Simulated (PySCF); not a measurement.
Computed with ωB97X-D3(BJ)/def2-TZVP // PBE0-D3(BJ)/def2-TZVP (PySCF). All species are isolated molecules in the gas phase. One relaxed conformer stands for a flexible species; it need not be the lowest. Delta-SCF ions had no search for a lower state. Excitations are Tamm–Dancoff values on a coarser integration grid. The basis has no diffuse functions, so Rydberg states are missing or too high.

Reference species (SMILES): `C=C=C` (neutral, multiplicity 1).

```
Quantity                                        Value
-------------------------------------------  --------
brightest of the four lowest singlets (TDA)   8.56 eV
HOMO–LUMO gap                                12.68 eV
vertical ionisation energy (Delta-SCF)       10.16 eV
S1 excitation (TDA)                           6.17 eV
```

Changed species: `C=C=CCF` (X = fluoromethyl; the reference has X = H).

Problem. What does the change do to the brightest of the four lowest singlets (TDA), HOMO–LUMO gap, vertical ionisation energy (Delta-SCF) and S1 excitation (TDA)?

Solution. the brightest of the four lowest singlets (TDA) falls by 0.21 eV, to 8.35 eV; the HOMO–LUMO gap decreases by 0.26 eV, to 12.42 eV; the vertical ionisation energy (Delta-SCF) is nearly the same; the S1 excitation (TDA) decreases by 0.03 eV, to 6.14 eV.
